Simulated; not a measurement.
`CC(CF)CF` → `CCCF` + `[CH]F` at 400 K and 1 bar (formal loss of a carbene).

Calculated with an electronic-structure code (gas phase, PBE0-D4/def2-TZVP geometries, no zero-point term in ΔE). CBS: MP2 limit from def2 TZ/QZ plus the TZ coupled-cluster correction, frozen cores. This one scheme is used for every species. One conformer a species, not always the lowest.

| species | CCSD(T)/CBS energy (Eh) | H − E (kJ/mol) | S (J/(mol·K)) |
| --- | --- | --- | --- |
| `CC(CF)CF` | -356.60649 | 343.1 | 378.0 |
| `CCCF` | -218.16231 | 278.6 | 320.1 |
| `[CH]F` | -138.29972 | 46.3 | 233.5 |

H − E and S are ideal-gas, rigid-rotor, harmonic terms from PBE0-D4/def2-TZVP, for one conformer and one mirror image of each species. 1 Eh = 2625.50 kJ/mol, R = 8.31446 J/(mol·K).

Question: By hand: ΔE, ΔH, ΔS and ΔG.

Answer: ΔE = (-218.16231) + (-138.29972) − (-356.60649) = 0.14446 Eh = 379.3 kJ/mol. Δ(H − E) = 278.6 + 46.3 − 343.1 = -18.2, so ΔH = 361.1 kJ/mol. ΔS = 320.1 + 233.5 − 378.0 = 175.6 J/(mol·K). ΔG = 361.1 − 400 × (175.6)/1000 = 290.9 kJ/mol.

Question: By hand: the equilibrium constant, and the temperature at which ΔG would vanish if ΔH and ΔS stayed fixed.

Answer: log₁₀ K = −ΔG/(RT ln 10) = -38.0. ΔG = 0 at ΔH/ΔS = 2056 K.

The number of gas molecules changes by +1, which sets the sign of ΔS. A doubt of 5 kJ/mol in ΔE shifts log₁₀ K by 0.7 here. Other conformers and mirror images would add mixing entropy, several J/(mol·K) or more a flexible species. These are equilibria of isolated gas molecules and say nothing of rates. Largest T1 diagnostic: 0.018 (customary marks: 0.02 for closed shells, 0.045 for open ones).

Wall times of runs on species here (3 to 14 atoms): PBE0-D4/def2-TZVP relaxation (3 runs), 6 to 30 s each; PBE0-D4/def2-TZVP vibrational analysis (3 runs), 5.5 s to 4.5 min each. They ran on 2 to 4 threads of Arm Neoverse V1 or Intel Xeon Platinum 8175M (where recorded). Some hosts were shared with other jobs. The program was a development build.
